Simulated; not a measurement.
# C2H5FO2: ranking of conformers

A script is to give a ranking of conformers; the system is C2H5FO2. SMILES: OCC(O)F.

Program: an electronic-structure code, driven from Python. Level of theory: PBE0/def2-SVP. These are calculated values, not measurements.

### Step 1. The system

The script builds its own geometries from the SMILES OCC(O)F.

No structure file is read: the coordinates are typed or built in the script.

### Step 2. The code

Contents of conformers_c2h5fo2.py:

```python
"""Conformer energies of C2H5FO2."""

import dft
from rdkit import Chem
from rdkit.Chem import AllChem

rd = Chem.AddHs(Chem.MolFromSmiles("OCC(O)F"))
ids = list(AllChem.EmbedMultipleConfs(rd, numConfs=20, randomSeed=651, pruneRmsThresh=0.4))
field = [energy for _, energy in AllChem.MMFFOptimizeMoleculeConfs(rd)]
distinct = {round(e, 2): i for i, e in zip(ids, field)}
chosen = sorted(distinct.items())[:3]
found = []
for force_field, index in chosen:
    system = dft.Crystal.molecule()
    for atom, xyz in zip(rd.GetAtoms(), rd.GetConformer(index).GetPositions()):
        system = system.atom(atom.GetSymbol(), xyz.round(5).tolist())
    base = (
        system.calculation()
        .basis(gaussian="def2-SVP")
        .functional("PBE0")
    )
    found.append(base.run(threads=1, pin="off").report["free_energy_ev"])
print("conformer   MMFF (kcal/mol)   this level (eV)")
for (force_field, index), e in zip(chosen, found):
    print(f"{index:9d} {force_field - chosen[0][0]:17.2f} {(e - min(found)):17.3f}")
```

### Step 3. The input behind the calls

The engine receives this input (first run):

```yaml
crystal:
  periodic: [false, false, false]
  atoms:
    - { symbol: O, position_ang: [-0.6175, -0.86074, -1.15056] }
    - { symbol: C, position_ang: [-0.29935, -0.77001, 0.24623] }
    - { symbol: C, position_ang: [0.31845, 0.59329, 0.54916] }
    - { symbol: O, position_ang: [1.47709, 0.80176, -0.23644] }
    - { symbol: F, position_ang: [-0.56658, 1.55505, 0.17717] }
    - { symbol: H, position_ang: [-1.2458, -0.13623, -1.33526] }
    - { symbol: H, position_ang: [-1.2222, -0.91903, 0.81377] }
    - { symbol: H, position_ang: [0.40502, -1.5752, 0.47301] }
    - { symbol: H, position_ang: [0.55778, 0.71558, 1.60852] }
    - { symbol: H, position_ang: [1.1931, 0.59552, -1.14559] }
basis:
  gaussian:
    orbitals: def2-SVP
hamiltonian:
  xc: pbe0
```

### Step 4. Launch

Run with:

```
$ python conformers_c2h5fo2.py
```

What it wrote:

```text
conformer   MMFF (kcal/mol)   this level (eV)
        4              0.00             0.000
        5              0.80             0.175
        2              5.44             0.228
```

It took 8.5 s on 1 thread of Arm Neoverse V2, shared host; peak memory 0.3 GiB.

### Step 5. Inputs of later runs

The engine's inputs for the other runs:

Run 2, against run 1:

```diff
@@ -4,10 +4,10 @@
-    - { symbol: O, position_ang: [-0.6175, -0.86074, -1.15056] }
-    - { symbol: C, position_ang: [-0.29935, -0.77001, 0.24623] }
-    - { symbol: C, position_ang: [0.31845, 0.59329, 0.54916] }
-    - { symbol: O, position_ang: [1.47709, 0.80176, -0.23644] }
-    - { symbol: F, position_ang: [-0.56658, 1.55505, 0.17717] }
-    - { symbol: H, position_ang: [-1.2458, -0.13623, -1.33526] }
-    - { symbol: H, position_ang: [-1.2222, -0.91903, 0.81377] }
-    - { symbol: H, position_ang: [0.40502, -1.5752, 0.47301] }
-    - { symbol: H, position_ang: [0.55778, 0.71558, 1.60852] }
-    - { symbol: H, position_ang: [1.1931, 0.59552, -1.14559] }
+    - { symbol: O, position_ang: [-1.69202, -0.26131, 0.60712] }
+    - { symbol: C, position_ang: [-0.63416, -0.64958, -0.27193] }
+    - { symbol: C, position_ang: [0.42819, 0.44021, -0.36658] }
+    - { symbol: O, position_ang: [0.98712, 0.67629, 0.91545] }
+    - { symbol: F, position_ang: [1.45856, 0.03202, -1.14201] }
+    - { symbol: H, position_ang: [-1.25368, 0.04297, 1.42635] }
+    - { symbol: H, position_ang: [-1.05622, -0.86397, -1.25797] }
+    - { symbol: H, position_ang: [-0.19966, -1.57602, 0.11769] }
+    - { symbol: H, position_ang: [0.02536, 1.37968, -0.75526] }
+    - { symbol: H, position_ang: [1.9365, 0.7797, 0.72714] }
```

Run 3, against run 1:

```diff
@@ -4,10 +4,10 @@
-    - { symbol: O, position_ang: [-0.6175, -0.86074, -1.15056] }
-    - { symbol: C, position_ang: [-0.29935, -0.77001, 0.24623] }
-    - { symbol: C, position_ang: [0.31845, 0.59329, 0.54916] }
-    - { symbol: O, position_ang: [1.47709, 0.80176, -0.23644] }
-    - { symbol: F, position_ang: [-0.56658, 1.55505, 0.17717] }
-    - { symbol: H, position_ang: [-1.2458, -0.13623, -1.33526] }
-    - { symbol: H, position_ang: [-1.2222, -0.91903, 0.81377] }
-    - { symbol: H, position_ang: [0.40502, -1.5752, 0.47301] }
-    - { symbol: H, position_ang: [0.55778, 0.71558, 1.60852] }
-    - { symbol: H, position_ang: [1.1931, 0.59552, -1.14559] }
+    - { symbol: O, position_ang: [-1.74457, -0.32023, 0.51364] }
+    - { symbol: C, position_ang: [-0.69643, 0.25437, -0.26531] }
+    - { symbol: C, position_ang: [0.6776, -0.19903, 0.2247] }
+    - { symbol: O, position_ang: [1.7213, 0.4525, -0.47395] }
+    - { symbol: F, position_ang: [0.80717, -1.5277, -0.03636] }
+    - { symbol: H, position_ang: [-1.65119, -1.28828, 0.4293] }
+    - { symbol: H, position_ang: [-0.84719, -0.03254, -1.31126] }
+    - { symbol: H, position_ang: [-0.78412, 1.34373, -0.20582] }
+    - { symbol: H, position_ang: [0.79848, -0.05984, 1.30313] }
+    - { symbol: H, position_ang: [1.71894, 1.37701, -0.17807] }
```

### Step 6. The engine's runs

From the records of these 3 runs:

| run | energy from run 1 (eV) | SCF cycles | CPU time (s) |
| --- | --- | --- | --- |
| 1 | 0.0000 | 17 | 2.5 |
| 2 | 0.1750 | 17 | 2.7 |
| 3 | 0.2284 | 18 | 2.7 |

### Step 7. What came out

```
        quantity     value
   runs compared         3
          lowest     run 1
next above it by  0.175 eV
```

In words: The structures are force-field minima, not relaxed at this level. Of those tried, run 1 is lowest; run 2 lies 0.175 eV above it. The conformers keep their force-field geometries.
